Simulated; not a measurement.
# Abstraction of F: C3H7FO + OH → C3H7O + HOF

Species: C3H7FO (2-fluoroethyl methyl ether) `COCCF`, singlet; OH, doublet; C3H7O `[CH2]COC`, doublet; HOF (hypofluorous acid) `OF`, singlet. A radical takes F: the energy is the difference in strength between the C–F bond broken and the O–F bond made.

Shapes, held fixed at every level: PBE0-D4/def2-TZVP. Flexible molecules stand in one conformer, not always the lowest. Programs: an electronic-structure code. The zero-point and thermal change to 298 K, harmonic and unscaled (PBE0-D4/def2-TZVP), is -6.9 kJ/mol.

| level | kind | ΔH(298 K) (kJ/mol) | less CCSD(T)/CBS estimate | core time (sum over the molecules) |
| --- | --- | --- | --- | --- |
| MP2/def2-SVP | perturbation theory | +277.9 | +10.3 | – |
| PBE-D4/def2-TZVPP | GGA | +229.9 | -37.7 | 27 s |
| B3LYP-D4/def2-TZVPP | global hybrid | +258.1 | -9.5 | 44 s |
| r2SCAN0-D4/def2-TZVPP | global hybrid | +273.1 | +5.5 | 49 s |
| wB97X-V/def2-TZVPP | range-separated hybrid | +266.6 | -1.0 | 75 s |
| CCSD(T)/def2-TZVPP | coupled cluster or CI | +268.7 | +1.1 | 11 min |
| CCSD/def2-TZVPP | coupled cluster or CI | +277.9 | +10.3 | – |
| CCSD(T)/CBS estimate | coupled cluster or CI | +267.6 | 0.0 | 14 min |

The highest level, CCSD(T)/CBS estimate, gives ΔH(298 K) = +267.6 kJ/mol; the levels span +229.9 to +277.9. The column of differences is taken from that level and isn't an error. No measured value is set beside it here. Open shells run unrestricted. The CBS estimate extrapolates MP2 from def2-TZVPP and def2-QZVPP and adds CCSD(T) − MP2 in the triple-zeta set, cores frozen. Core time is wall time times threads, on shared x86 and Arm servers, and rough.

Timing: 28 of the runs behind this (inputs of 2 to 12 atoms) needed 0.25 s to 6.3 min of wall time each (median 3 s), on 2 to 4 threads of AMD EPYC 7R13 or Arm Neoverse V1 (where recorded), plus one NVIDIA H100 GPU for one of the runs. Some hosts and some GPUs were shared, and the program was a development build.
